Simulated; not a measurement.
**Molecular dynamics of CHO$_{3}$**

Input file:

```yaml
crystal:
  periodic: [false, false, false]
  atoms:
    - { symbol: O, position_ang: [0.804427, -1.202625, 0.81221] }
    - { symbol: C, position_ang: [0.045098, -0.382504, 0.157145] }
    - { symbol: O, position_ang: [-1.151962, -0.762915, -0.210095] }
    - { symbol: O, position_ang: [0.554652, 0.966219, -0.118787] }
    - { symbol: H, position_ang: [-0.229857, 1.321882, -0.669529] }
magnetization:
  spin_polarized: true
  initial_magnetization: 1
basis:
  gaussian: { orbitals: STO-3G }
hamiltonian:
  xc: revpbe
md:
  timestep: 2.5
  n_steps: 40
  ensemble: nvt_nose_hoover
  temperature: 500.0
  initial_velocities: maxwell_boltzmann
  seed: 705932
  nose_hoover: { tau: 20.0, chain_length: 3 }
```

Launched with:

```bash
$ dft run input.yaml --threads 1 --pin off --max-ram 2048MiB --backend cpu --events-out ev --progress --plain --runs-dir out
```

It goes on from the last frame of an earlier run, with new velocities.

Output, in part (step lines, the closing report, with atoms numbered from 0):

```
md step     0: t =     0.00 fs  T =   500.0 K  F+E_penalty+E_count = -7093.28442531 eV  E_kin = 0.193890 eV  conserved = -7093.09053531 eV  (87 SCF iters)
md step     1: t =     2.50 fs  T =   459.1 K  F+E_penalty+E_count = -7093.24750994 eV  E_kin = 0.178022 eV  conserved = -7093.06954553 eV  (32 SCF iters)
md step     2: t =     5.00 fs  T =   480.9 K  F+E_penalty+E_count = -7093.28090685 eV  E_kin = 0.186496 eV  conserved = -7093.09491016 eV  (32 SCF iters)
md step     3: t =     7.50 fs  T =   422.0 K  F+E_penalty+E_count = -7093.21425086 eV  E_kin = 0.163627 eV  conserved = -7093.05187616 eV  (32 SCF iters)
md step     4: t =    10.00 fs  T =   367.6 K  F+E_penalty+E_count = -7093.18226016 eV  E_kin = 0.142529 eV  conserved = -7093.04242359 eV  (32 SCF iters)
md step     5: t =    12.50 fs  T =   381.2 K  F+E_penalty+E_count = -7093.20568149 eV  E_kin = 0.147805 eV  conserved = -7093.06322041 eV  (32 SCF iters)
md step     6: t =    15.00 fs  T =   248.7 K  F+E_penalty+E_count = -7093.07395566 eV  E_kin = 0.096448 eV  conserved = -7092.98628421 eV  (32 SCF iters)
md step     7: t =    17.50 fs  T =   210.3 K  F+E_penalty+E_count = -7093.06111410 eV  E_kin = 0.081554 eV  conserved = -7092.99255466 eV  (32 SCF iters)
md step     8: t =    20.00 fs  T =   225.8 K  F+E_penalty+E_count = -7093.07161849 eV  E_kin = 0.087576 eV  conserved = -7093.00323300 eV  (32 SCF iters)
md step     9: t =    22.50 fs  T =   253.8 K  F+E_penalty+E_count = -7092.98069619 eV  E_kin = 0.098438 eV  conserved = -7092.91098453 eV  (32 SCF iters)
md step    10: t =    25.00 fs  T =   467.6 K  F+E_penalty+E_count = -7093.05837357 eV  E_kin = 0.181322 eV  conserved = -7092.92444569 eV  (32 SCF iters)
md step    11: t =    27.50 fs  T =   522.3 K  F+E_penalty+E_count = -7093.04908329 eV  E_kin = 0.202526 eV  conserved = -7092.92353877 eV  (32 SCF iters)
md step    12: t =    30.00 fs  T =   307.5 K  F+E_penalty+E_count = -7092.86445653 eV  E_kin = 0.119242 eV  conserved = -7092.84967947 eV  (32 SCF iters)
md step    13: t =    32.50 fs  T =   663.9 K  F+E_penalty+E_count = -7093.02646559 eV  E_kin = 0.257448 eV  conserved = -7092.90814558 eV  (32 SCF iters)
md step    14: t =    35.00 fs  T =   988.7 K  F+E_penalty+E_count = -7093.08573476 eV  E_kin = 0.383380 eV  conserved = -7092.89695693 eV  (32 SCF iters)
md step    15: t =    37.50 fs  T =  1072.2 K  F+E_penalty+E_count = -7093.08060564 eV  E_kin = 0.415773 eV  conserved = -7092.91406936 eV  (32 SCF iters)
md step    16: t =    40.00 fs  T =  1044.9 K  F+E_penalty+E_count = -7093.12950835 eV  E_kin = 0.405176 eV  conserved = -7093.01083593 eV  (32 SCF iters)
md step    17: t =    42.50 fs  T =   787.2 K  F+E_penalty+E_count = -7092.98779766 eV  E_kin = 0.305246 eV  conserved = -7092.98715767 eV  (32 SCF iters)
md step    18: t =    45.00 fs  T =   809.6 K  F+E_penalty+E_count = -7092.98746693 eV  E_kin = 0.313937 eV  conserved = -7092.98580684 eV  (33 SCF iters)
md step    19: t =    47.50 fs  T =  1001.3 K  F+E_penalty+E_count = -7093.17380981 eV  E_kin = 0.388267 eV  conserved = -7093.09839644 eV  (33 SCF iters)
md step    20: t =    50.00 fs  T =   766.0 K  F+E_penalty+E_count = -7093.06297298 eV  E_kin = 0.297022 eV  conserved = -7093.07070705 eV  (33 SCF iters)
md step    21: t =    52.50 fs  T =   450.9 K  F+E_penalty+E_count = -7092.98299527 eV  E_kin = 0.174869 eV  conserved = -7093.10436959 eV  (34 SCF iters)
md step    22: t =    55.00 fs  T =   189.3 K  F+E_penalty+E_count = -7092.88011604 eV  E_kin = 0.073408 eV  conserved = -7093.09914691 eV  (35 SCF iters)
md step    23: t =    57.50 fs  T =   315.3 K  F+E_penalty+E_count = -7092.90757146 eV  E_kin = 0.122263 eV  conserved = -7093.07684576 eV  (34 SCF iters)
md step    24: t =    60.00 fs  T =   636.1 K  F+E_penalty+E_count = -7093.06014356 eV  E_kin = 0.246678 eV  conserved = -7093.10506672 eV  (33 SCF iters)
md step    25: t =    62.50 fs  T =   532.5 K  F+E_penalty+E_count = -7092.94310476 eV  E_kin = 0.206511 eV  conserved = -7093.02714370 eV  (38 SCF iters)
md step    26: t =    65.00 fs  T =   310.3 K  F+E_penalty+E_count = -7092.86924493 eV  E_kin = 0.120327 eV  conserved = -7093.03857248 eV  (39 SCF iters)
md step    27: t =    67.50 fs  T =   303.5 K  F+E_penalty+E_count = -7092.86781927 eV  E_kin = 0.117675 eV  conserved = -7093.04040411 eV  (33 SCF iters)
md step    28: t =    70.00 fs  T =   506.3 K  F+E_penalty+E_count = -7092.89186039 eV  E_kin = 0.196349 eV  conserved = -7092.98808584 eV  (38 SCF iters)
md step    29: t =    72.50 fs  T =   980.1 K  F+E_penalty+E_count = -7093.13582511 eV  E_kin = 0.380075 eV  conserved = -7093.05090470 eV  (37 SCF iters)
md step    30: t =    75.00 fs  T =   976.3 K  F+E_penalty+E_count = -7093.13772524 eV  E_kin = 0.378579 eV  conserved = -7093.04827893 eV  (37 SCF iters)
md step    31: t =    77.50 fs  T =   611.7 K  F+E_penalty+E_count = -7092.97729116 eV  E_kin = 0.237192 eV  conserved = -7093.01737105 eV  (39 SCF iters)
md step    32: t =    80.00 fs  T =   636.9 K  F+E_penalty+E_count = -7093.08800833 eV  E_kin = 0.246989 eV  conserved = -7093.10760652 eV  (34 SCF iters)
md step    33: t =    82.50 fs  T =   776.3 K  F+E_penalty+E_count = -7093.13518190 eV  E_kin = 0.301026 eV  conserved = -7093.08756219 eV  (32 SCF iters)
md step    34: t =    85.00 fs  T =  1001.8 K  F+E_penalty+E_count = -7093.28578394 eV  E_kin = 0.388484 eV  conserved = -7093.13011011 eV  (33 SCF iters)
md step    35: t =    87.50 fs  T =   791.7 K  F+E_penalty+E_count = -7093.25135425 eV  E_kin = 0.307020 eV  conserved = -7093.15037404 eV  (32 SCF iters)
md step    36: t =    90.00 fs  T =   413.1 K  F+E_penalty+E_count = -7093.08264773 eV  E_kin = 0.160179 eV  conserved = -7093.10940758 eV  (33 SCF iters)
md step    37: t =    92.50 fs  T =   368.2 K  F+E_penalty+E_count = -7093.11068732 eV  E_kin = 0.142774 eV  conserved = -7093.14480635 eV  (33 SCF iters)
md step    38: t =    95.00 fs  T =   447.6 K  F+E_penalty+E_count = -7093.10251425 eV  E_kin = 0.173586 eV  conserved = -7093.09816731 eV  (33 SCF iters)
md step    39: t =    97.50 fs  T =   514.2 K  F+E_penalty+E_count = -7093.11488140 eV  E_kin = 0.199404 eV  conserved = -7093.07772798 eV  (32 SCF iters)
md step    40: t =   100.00 fs  T =   463.2 K  F+E_penalty+E_count = -7093.12794051 eV  E_kin = 0.179626 eV  conserved = -7093.10461179 eV  (65 SCF iters)
Total energy: -7093.12795325 eV, -260.6676443870 hartree
Atom 0 at     0.810465    -1.144699     0.795915 Å, force    -0.316722    -0.646857     0.099885 eV/Å
Atom 1 at    -0.010168    -0.313870     0.120055 Å, force    -0.230441    -2.118666     0.635767 eV/Å
Atom 2 at    -1.210315    -0.843658    -0.209501 Å, force     1.378709     1.272732     0.158557 eV/Å
Atom 3 at     0.643844     0.927781    -0.081941 Å, force    -2.184473     1.897952    -1.466857 eV/Å
Atom 4 at    -0.156641     1.476296    -0.563187 Å, force     1.352926    -0.405160     0.572648 eV/Å
Dipole moment:    -0.101891     0.372615    -0.167566 e Å
```

The run went to its last step. The conserved energy wandered by up to 48.2 meV per atom (net -2.8 meV per atom), which is poor conservation. The mean temperature of the second half is 14 % above the set value. A step of 2.5 fs is long for free X–H stretches (periods near 10 fs) and can bias their spread and the temperature. A run of 0.1 ps of so small a system gives no equilibrium averages. Limits of this set-up: minimal basis.

The same pairs are bonded in the first frame and the last. Pairs count as bonded within 1.25 times the sum of covalent radii (0.12 Å more for H–H).

Last frame:

```xyz
5
Properties=species:S:1:pos:R:3
O 0.810 -1.145 0.796
C -0.010 -0.314 0.120
O -1.210 -0.844 -0.209
O 0.644 0.928 -0.082
H -0.157 1.476 -0.563
```

The run took 36 s on 1 thread of Arm Neoverse V2 (shared host), peak memory 0.086 GiB.
